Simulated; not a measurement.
Input for the program: R-CCSD(T)/cc-pVDZ on C2H6 (SMILES CC), a point of a bond scan (R = 1.092 Å).

Input:
```yaml
crystal:
  periodic: [false, false, false]
  atoms:
    - {symbol: C, position_ang: [-0.75865626, 0.08123672, -0.01306026]}
    - {symbol: C, position_ang: [0.75865626, -0.08123672, 0.01306026]}
    - {symbol: H, position_ang: [-1.21870224, -0.60097645, -0.73077537]}
    - {symbol: H, position_ang: [-1.04441455, 1.09685832, -0.29417772]}
    - {symbol: H, position_ang: [-1.19697452, -0.12537619, 0.96538764]}
    - {symbol: H, position_ang: [1.04441455, -1.09685832, 0.29417772]}
    - {symbol: H, position_ang: [1.21870224, 0.60097645, 0.73077537]}
    - {symbol: H, position_ang: [1.19697452, 0.12537619, -0.96538764]}
basis:
  gaussian:
    orbitals: cc-pVDZ
    pivot_positions_ang: [[-0.75865626, 0.08123672, -0.01306026], [0.75865626, -0.08123672, 0.01306026], [-1.21870224, -0.60097645, -0.73077537], [-1.04441455, 1.09685832, -0.29417772], [-1.19697452, -0.12537619, 0.96538764], [1.04441455, -1.09685832, 0.29417772], [1.21870224, 0.60097645, 0.73077537], [1.19697452, 0.12537619, -0.96538764]]
magnetization: {spin_polarized: false}
correlation: {method: ccsd_t, electrons: outside_noble_gas}
scf: {lower_state_search: off}
output: {orbitals: {seedname: ./end}}
```

Program output:

```
WARN dft: RAYON_NUM_THREADS=1 ignored (pool sized by the plan → 1); use --threads N
Functional definition: HF
these checks for a lower state are left out or cut short: stability, starts, cluster_reference, orbital_swaps, neighbouring_geometries, increment
integrals: 0.02 GiB planned
616 factors; integrals over basis functions are off by at most 4.3e-4 eV
mean field: 0.09 GiB planned
mean field evaluation 1: about -2154.6428 eV, gradient 2.3e1 eV
mean field evaluation 2: about -2154.6421 eV, gradient 2.3e1 eV
mean field evaluation 4: about -2156.0765 eV, gradient 2.1e0 eV
mean field evaluation 8: about -2156.0925 eV, gradient 4.0e-6 eV
mean field -2156.09249120 eV, -79.2349375995 hartree, gradient 5.4e-6 eV, S^2 0.000000; 0 other end points of the search recorded, 0 dependent functions left out
2 core orbitals not correlated
reference -2156.09249120 eV, -79.2349375995 hartree; 7, 7 occupied and 49, 49 virtual orbitals, 616 factors
second order -8.21994167 eV of doubles, -0.00000000 eV of singles
coupled cluster: 0.11 GiB planned
cycle   1  -8.95212772 eV  change   -7.3e-1 eV  update   5.4e-2
cycle   2  -9.20619007 eV  change   -2.5e-1 eV  update   1.6e-2
cycle   3  -9.22526533 eV  change   -1.9e-2 eV  update   3.9e-3
cycle   4  -9.22669067 eV  change   -1.4e-3 eV  update   1.1e-3
cycle   5  -9.22680156 eV  change   -1.1e-4 eV  update   2.3e-4
cycle   6  -9.22684505 eV  change   -4.3e-5 eV  update   6.0e-5
cycle   7  -9.22685915 eV  change   -1.4e-5 eV  update   1.3e-5
perturbative correction -0.22514569 eV, -0.0082739515 hartree
Total energy: -2165.54449604 eV, -79.5822923706 hartree
Checks for a lower state left out: stability, starts, cluster_reference, orbital_swaps, neighbouring_geometries, increment
```

The run converged.

Cost: very roughly 2.6 core-seconds.
